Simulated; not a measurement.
Spin states of SiH3(Me), started from a rough parent molecule geometry. Each multiplicity (1, 3) was relaxed separately, from its own r2SCANh/def2-TZVP geometry; that of the singlet:

```xyz
8

Si    -0.8775     0.0991    -0.0217
C      0.9784    -0.1103     0.0244
H     -1.4831    -0.8133    -1.0242
H     -1.2394     1.4927    -0.3836
H     -1.4731    -0.2061     1.3036
H      1.2480    -1.1321     0.2934
H      1.4281     0.5608     0.7569
H      1.4187     0.1093    -0.9488
```

Charge 0. Energies are electronic, without zero-point terms. Runs at multiplicity 5 are not shown (unconverged, doubtful or too high), so this orders the listed states alone. The multiplicity alone is fixed; the spatial state is the one that the search reached.

Results with frozen-core CCSD(T)/def2-TZVP (restricted for the singlet, unrestricted otherwise):

```csv
state,ΔE (kcal/mol),<S²> of the reference,point group,bonding,Hessian
singlet,0.0,0.00,C3v,"same bonds, tetrahedral",minimum
triplet,89.9,2.02,C1,"complex of H3Si + CH3 (closest contact H···H 3.1 Å), [CH3].[SiH3]",minimum of the loosely bound pieces
```

- singlet: distances Si1–C2 1.879 Å, Si1–H3 1.484 Å, Si1–H4 1.484 Å, Si1–H5 1.484 Å; angles at Si1 108, 108, 108, 111, 111, 111°.
- triplet: distances Si1–H3 1.482 Å, Si1–H4 1.482 Å, Si1–H5 1.482 Å; angles at Si1 111, 111, 111°.

triplet: Which piece holds the spin is not read from the run.
triplet: Distances between the pieces and their soft modes are only loosely converged.
